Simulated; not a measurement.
A set of related cells and their volume per atom.

Cell A: ZrAl3 (Cu3Au type, Pm-3m), 4 atoms in the cell; this is a cell whose start was taken from, or built on, an entry of a structure database, and that this text hasn't matched to a measured one, k-point mesh 12×12×12 on the run's own vectors.
```
Al3Zr
1.0
    4.10603     0.00000     0.00000
    0.00000     4.10603     0.00000
    0.00000     0.00000     4.10603
Zr Al
1 3
Cartesian
  0.00000   0.00000   0.00000
  0.00000   2.05302   2.05302
  2.05302   0.00000   2.05302
  2.05302   2.05302   0.00000
```

Cell B: ZrAl3 (I4/mmm), 8 atoms in the cell, k-point mesh 12×12×12 on the run's own vectors.
```
Al3Zr
1.0
    0.00000    -4.01763     0.00000
    4.01763     0.00000     0.00000
   -2.00882     2.00882     8.65849
Zr Al
2 6
Direct
  0.88121   0.88121   0.76242
  0.11879   0.11879   0.23758
  0.00000   0.50000   0.00000
  0.50000   0.00000   0.00000
  0.75000   0.25000   0.50000
  0.25000   0.75000   0.50000
  0.62524   0.62524   0.25048
  0.37476   0.37476   0.74952
```

Plane-wave PAW calculations with the program, its PAW set soft_1. Each column's cells are at rest at that level. The structures are the rest points that the relaxations reached, not proven lowest. The meshes named are those of the closing points.

Values (Å³):

```
cell    PBE
----  -----
A     17.31
B     17.47
```

With PBE the value of B exceeds that of A by 0.16 Å³.
